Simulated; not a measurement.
This script for the interaction energy of a dimer with the counterpoise correction of C3H4, SMILES C=C=C with the Python package of the program (0.2.0) holds a mistake.

Script `c3h4.py`:
```python
'''Interaction energy of two C3H4 molecules, with the counterpoise correction.'''

from dataclasses import dataclass

import dft as az


@dataclass
class Settings:
    basis_set: str = 'def2-SVPD'
    method: str = 'MP2'


opts = Settings()

FIRST = [
    ('C', (-1.0105, 0.2942, -0.6801)),
    ('C', (-0.0201, 0.0006, 0.0022)),
    ('C', (0.9935, -0.3306, 0.6841)),
    ('H', (-1.8834, -0.2559, -0.6721)),
    ('H', (-1.0473, 1.2239, -1.3253)),
    ('H', (1.7889, -0.9597, 0.2735)),
    ('H', (1.1792, 0.0274, 1.7174)),
]
SECOND = [
    ('C', (2.8105, -3.7412, -0.2346)),
    ('C', (2.529, -3.1195, 0.7984)),
    ('C', (2.2087, -2.4959, 1.8522)),
    ('H', (2.3252, -3.5909, -1.1326)),
    ('H', (3.6622, -4.4859, -0.28)),
    ('H', (1.485, -2.8982, 2.5673)),
    ('H', (2.6671, -1.5327, 2.1562)),
]

def energy(atoms, ghosts=()):
    molecule = az.Crystal.molecule()
    for symbol, xyz in atoms:
        molecule = molecule.atom(symbol, xyz)
    calc = (
        molecule.calculation()
        .basis(gaussian=opts.basis_set)
        .correlation(opts.method)  # correlation on top of the mean field
    )
    deck = calc.input()
    if ghosts:
        deck = deck.set(az.key.basis.gaussian.ghost_atoms, [{'symbol': s, 'position_ang': list(xyz)} for s, xyz in ghosts])
    return az.Session.from_dict(deck).plan().execute().report()['free_energy_ev']

# ghost atoms carry the functions of the partner
both = energy(FIRST + SECOND)
alone = energy(FIRST) + energy(SECOND)
ghosted = energy(FIRST, SECOND) + energy(SECOND, FIRST)
print(f'dimer {both:.6f} eV')
print(f'interaction, uncorrected   {(both - alone):8.3f} eV')
print(f'interaction, counterpoise  {(both - ghosted):8.3f} eV')
print(f'basis-set superposition    {(alone - ghosted):8.3f} eV')
```

```console
$ python c3h4.py
Traceback (most recent call last):
  File "c3h4.py", line 50, in <module>
    both = energy(FIRST + SECOND)
  File "c3h4.py", line 47, in energy
    return az.Session.from_dict(deck).plan().execute().report()['free_energy_ev']
           ~~~~~~~~~~~~~~~~~~~~~~~~~~~~~~~~~~~~~~~~~~~~~~~~~~^^
TypeError: 'dict' object is not callable
$ echo $?
1
```

What is wrong, and how is it mended?

The fault: report is a dict, not a method. The correction:

```diff
--- before
+++ after
@@ -46,3 +46,3 @@
         deck = deck.set(az.key.basis.gaussian.ghost_atoms, [{'symbol': s, 'position_ang': list(xyz)} for s, xyz in ghosts])
-    return az.Session.from_dict(deck).plan().execute().report()['free_energy_ev']
+    return az.Session.from_dict(deck).plan().execute().report['free_energy_ev']
```

With that change:

Running `python c3h4.py` prints:
```text
dimer -6322.273898 eV
interaction, uncorrected      0.211 eV
interaction, counterpoise     0.341 eV
basis-set superposition       0.130 eV
```

What to keep in mind:
- Total energies depend on the basis set; only differences at equal settings carry meaning.
- The dimer is a generated trial pose of unrelaxed monomers, not a minimum, so the figure is no binding energy, and the basis set is small.
- Wall time of the script: 21 s on 1 thread of Arm Neoverse V1 (shared host), peak memory 0.52 GiB.

(Lines on the test bed's own set-up are left out of the output.)
